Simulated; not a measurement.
Input for the program: U-r2SCAN/cc-pVTZ on H2, a point of a bond scan (R = 2.009 Å).

Input:
```yaml
crystal:
  periodic: [false, false, false]
  atoms:
    - {symbol: H, position_ang: [-0.00000000, -0.00000000, -0.37197904]}
    - {symbol: H, position_ang: [0.00000000, 0.00000000, 1.63670778]}
basis:
  gaussian:
    orbitals: cc-pVTZ
hamiltonian:
  xc: {name: r2SCAN}
magnetization: {spin_polarized: true, initial_magnetization: 0}
```

Q: Predict the final total energy.

A: -1.0183 hartree. Its determinant has ⟨S²⟩ = 0.72, a mixture of spin states.
